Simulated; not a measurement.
**Scan of HSi–BH, quartet**

Starting geometry (PBE0/def2-TZVP stationary point for this spin, not checked as a minimum):

```xyz
4

Si    0.0000   -0.0471    0.5518
B     0.0000   -0.0605   -1.3633
H     0.0000    1.1711    1.4474
H     0.0000    0.7893   -2.2001
```

From there B2, H4 move together along the line of the two atoms named below, all else staying in place; atoms are numbered as listed. Energies are in kcal/mol, counted from the starting geometry at the same level. Kohn–Sham curves are unrestricted where that lies lower.

Basis 6-31G. Correlated methods freeze the noble-gas cores.

Full CI is exact within this basis and frozen core; it isn't the basis-set limit.

| distance Si1-B2 (Å) | PBE |
| --- | --- |
| 1.531 | 62.8 |
| 1.745 | 11.2 |
| 1.915 | 0.0 |
| 2.095 | 1.9 |
| 2.361 | 15.2 |
| 2.698 | 35.5 |
| 3.018 | 52.0 |
| 3.536 | 69.0 |
| 4.212 | 79.2 |
| 5.088 | 83.6 |
| 6.607 | 84.8 |

Estimate the full CI curve in 6-31G from this one, knowing how PBE differs from it in such a basis.

The computed full CI values, in kcal/mol from the starting point, and the difference of PBE against them:
```tsv
distance Si1-B2 (Å)	full CI	PBE less full CI
1.531	68.3	-5.5
1.745	13.0	-1.8
1.915	0.0	0.0
2.095	0.5	1.4
2.361	12.5	2.7
2.698	31.7	3.8
3.018	47.2	4.8
3.536	62.2	6.8
4.212	68.2	11.0
5.088	69.5	14.1
6.607	69.8	15.0
```

PBE at 6.607 Å lies 15.0 kcal/mol (21 %) above the reference in this basis.

In so small a basis the reference is far from its limit while semilocal and hybrid functionals are nearer theirs, so the functionals' errors here hold much of the reference's basis and frozen-core error, which can add to them or hide them. The set has no polarisation functions, which weighs most on the reference.

Timing: 242 timed runs behind this (inputs of 4 atoms; 2 unconverged or failed) lasted 0.18 s to 4.2 min of wall time each (median 2.5 s), on 1 to 2 threads of AMD EPYC 7R13, plus one NVIDIA H100 GPU for 44 of the runs. Among them: PBE/6-31G (11 runs), 0.48 to 5.5 s each on one thread; PBE0/6-31G (11 runs), 0.6 to 2.5 s each on one thread. Each time covers all that its run computed. The hosts and some GPUs were shared with other jobs. The program was a development build.
